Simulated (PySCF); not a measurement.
## Calculated NMR parameters of CCC(=O)OC

| Quantity | Value |
| --- | --- |
| Formula | C4H8O2 |
| SMILES | CCC(=O)OC |
| Point group of the computed structure | Cs |
| Degrees of unsaturation | 1 |
| Carbon signals | 4 |
| Proton signals | 3 |

Atom-mapped SMILES (the numbers label the heavy atoms): `[CH3:1][CH2:2][C:3](=[O:4])[O:5][CH3:6]` (H(Xn): hydrogen on atom n).

[PySCF: structure optimised with GFN2-xTB; σ from GIAO-PBE0/pcSseg-1; one computed conformer; isolated molecule; non-relativistic; averaged over atoms made equivalent by symmetry, fast rotation or ring inversion]

References, each an isolated molecule treated in the same way: ¹H, ¹³C against TMS; ¹⁷O against H2O.

| carbon | δC, type | δH (multiplicity) | HMBC from (2–3 bonds) | span of the C tensor (ppm) |
| --- | --- | --- | --- | --- |
| C1 | 10.6, CH3 | 1.12 (t) | H(C2) | 15 |
| C2 | 30.3, CH2 | 2.34 (q) | H(C1) | 41 |
| C3 | 181.2, C | – | H(C6), H(C2), H(C1) | 160 |
| C6 | 53.6, CH3 | 3.85 (s) | – | 74 |

Other nuclei:
```
atoms  nucleus            environment  δ (ppm)  σ (ppm)
   O4      ¹⁷O  ester carbonyl oxygen    438.6   -102.5
   O5      ¹⁷O    ester alkoxy oxygen    187.1    149.0
```

- Carbon types of the structure: 1 × C, 1 × CH2, 2 × CH3, which accounts for all hydrogens.
- δC 181.2: ester carbonyl carbon; it is a carbonyl in resonance with an O or N lone pair, the region of acids, esters and amides.
- δC 53.6: methyl carbon bonded to O; the inductive effect lowers its shielding.
- δC 10.6: methyl carbon; saturated and bonded to C and H only.
- δH 3.85: hydrogen on a methyl carbon bonded to O; its carbon carries O, hence the downfield position.
- δH 2.34: hydrogen on an sp3 CH2 α to a carbonyl; α to C=O.

Shifts are as computed. Against solution values, carbons near 30 ppm lie about +3 ppm off and those near 130 ppm about +5 ppm. Of 1211 compounds with measured shifts, 218 miss one by over three times the rms of a fit or turn the order of signals round; such compounds aren't used in these exercises. Unscaled 17O shifts of doubly bonded oxygen tend to come out too high, by tens of ppm or more. Experimental scales use liquid or dissolved standards, which lie at an offset from isolated H2O (liquid H2O: subtract about 36 ppm). Multiplicities follow the n + 1 count of equivalent neighbours, as no J values were calculated; m marks all less simple cases, F and P coupling included.

Run time: the PBE0/pcSseg-1 NMR shielding run behind this (14 atoms in its input) needed 8.8 s on one thread (processor not recorded).
